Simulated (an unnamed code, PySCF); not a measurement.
Process, species as SMILES: CS (CH4S) + [H][H] (H2) -> C (CH4) + S (H2S)
Structures are relaxed separately at B3LYP-D3(BJ)/def2-TZVP in the unnamed code.
Geometry of the first species:
SMILES: SC
```xyz
6

C     -0.0402     1.1565     0.0077
S     -0.0524    -0.6664    -0.0048
H      1.2792    -0.8404     0.0008
H     -1.0838     1.4664     0.0045
H      0.4371     1.5427     0.9058
H      0.4463     1.5550    -0.8800
```

Wanted: energy of full hydrogenation (enthalpy at 298 K, with B3LYP-D3(BJ) rigid-rotor harmonic-oscillator terms from PySCF), in kcal/mol. Correlated levels leave the core frozen unless marked. No spin-orbit coupling. Non-relativistic. CBS marks a two-point X^-3 extrapolation of the correlation energy; Hartree-Fock from the larger set. The bracket is a focal-point correction in the basis named.

From measured enthalpies of formation at 298 K: -17.2 kcal/mol (CS (CH4S) -5.5, G2/97 table; [H][H] (H2) 0.0, ATcT 1.112; C (CH4) -17.8, ATcT 1.112; S (H2S) -4.9, G2/97 table). It holds spin-orbit effects, which the calculations lack, and core correlation, which the frozen-core levels lack. This is an older compilation, not checked against later work.

| level | program | energy of full hydrogenation (kcal/mol) | error against measurement |
|---|---|---|---|
| HF/def2-SVPD | unnamed code | -23.2 | -6.0 |
| HF/def2-TZVPP | unnamed code | -20.9 | -3.7 |
| RI-HF/aug-cc-pV(Q+d)Z | unnamed code | -20.9 | -3.7 |
| M06-L/def2-TZVPD | PySCF | -20.9 | -3.7 |
| HSE06-D3(BJ)/def2-TZVPD | unnamed code + dftd3 | -17.1 | 0.1 |
| RI-MP2/CBS(def2-TZVPP,def2-QZVPP) | unnamed code | -16.4 | 0.8 |
| CCSD/cc-pV(D+d)Z | unnamed code | -19.8 | -2.6 |
| CCSD(T)/6-31G | unnamed code | -13.6 | 3.6 |
| RI-MP2/CBS(def2-TZVPPD,def2-QZVPPD)+[CCSD(T)-MP2]/def2-SVPD | unnamed code | -17.2 | 0.0 |
| CCSD(T)/CBS(cc-pV(T+d)Z,cc-pV(Q+d)Z) | unnamed code | -17.4 | -0.2 |
